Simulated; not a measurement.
Strength of the Mg–H bond: MgHCl → MgCl + H

Species: MgHCl `[MgH][Cl]`, singlet; MgCl, doublet; H atom, doublet. 

Shapes, held fixed at every level: PBE0-D4/def2-TZVP. Programs: an electronic-structure code. The zero-point and thermal change to 298 K, harmonic and unscaled (PBE0-D4/def2-TZVP), is -9.7 kJ/mol.

| level | kind | ΔH(298 K) (kJ/mol) | less CCSD(T)/def2-TZVPP | core time (sum over the molecules) |
| --- | --- | --- | --- | --- |
| SPW92/def2-TZVPP | LDA | +299.6 | +14.0 | 1.1 s |
| r2SCAN-D4/def2-TZVPP | meta-GGA | +276.1 | -9.5 | 4.3 s |
| BHLYP-D4/def2-TZVPP | global hybrid | +284.8 | -0.8 | 2 s |
| wB97M-V/def2-TZVPP | range-separated hybrid | +299.0 | +13.4 | 7.6 s |
| MP2/def2-TZVPP | perturbation theory | +266.3 | -19.3 | – |
| CCSD/def2-TZVPP | coupled cluster or CI | +285.4 | -0.2 | – |
| CCSD(T)/def2-TZVPP | coupled cluster or CI | +285.6 | 0.0 | 5.2 s |

The highest level, CCSD(T)/def2-TZVPP, gives ΔH(298 K) = +285.6 kJ/mol; the levels span +266.3 to +299.6. The column of differences is taken from that level and isn't an error. No measured value is set beside it here. Open shells run unrestricted unless RO is named. Correlated rows may include outer-core shells of Mg, which these sets cover unevenly. Core time is wall time times threads, on shared x86 and Arm servers, and rough.

Run times: 18 timed runs behind this (inputs of 2 to 11 atoms) took 0.25 s to 7 min of wall time each (median 1.4 s), on 2 to 4 threads of Intel Xeon Platinum 8488C (where recorded). Some hosts were shared with other jobs. The program was a development build.
